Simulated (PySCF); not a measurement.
# Substituent chemical shifts

Parent skeleton `[Cl:1][c:2]1[cH:3][cH:4][cH:5][cH:6][cH:7]1`; one hydrogen on atom 3 is replaced by X. Hydrogens on one atom are averaged.

PySCF 2.14 calculation with geometry from GFN2-xTB and NMR shieldings at PBE0/pcSseg-1/GIAO; isolated molecule, non-relativistic Hamiltonian, a single conformation, equivalent nuclei averaged.

References, each an isolated molecule treated in the same way: HCl for 35Cl (949.78 ppm); 13C (186.93 ppm) and 1H (31.72 ppm) vs TMS.

Parent (X = H): Cl1 238.6, C2 146.2, C3 134.9, C4 135.2, C5 131.6, C6 135.2, C7 134.9, H(C4) 7.60, H(C5) 7.47 ppm. Effects are Δδ = δ(X) − δ(H), positive for deshielding.

Q: Give Δδ (ppm) for X = CH2NH2, NH2, F.

A: 
```csv
X,SMILES,Cl1,C2,C3,C4,C5,C6,C7,H(C4),H(C5)
CH2NH2,NCc1ccccc1Cl,-35.9,-1.5,+15.3,-1.1,+1.3,-2.0,+1.4,-0.14,+0.00
NH2,Nc1ccccc1Cl,-69.4,-19.7,+13.4,-17.7,+1.8,-13.1,+0.8,-0.79,-0.17
F,Fc1ccccc1Cl,-46.3,-13.0,+33.9,-12.4,+1.8,-5.6,+2.6,-0.16,+0.01
```

Q: Which position responds most, and to which substituents?

A: Cl1: from -69.4 ppm with NH2 to -35.9 ppm with CH2NH2.

Cost: 4 timed runs behind this (PBE0/pcSseg-1 NMR shielding; inputs of 12 to 17 atoms) needed 14 to 28 s of wall time each, on one thread of Arm Neoverse V2 (where recorded). Some hosts were shared with other jobs, which can slow a run.
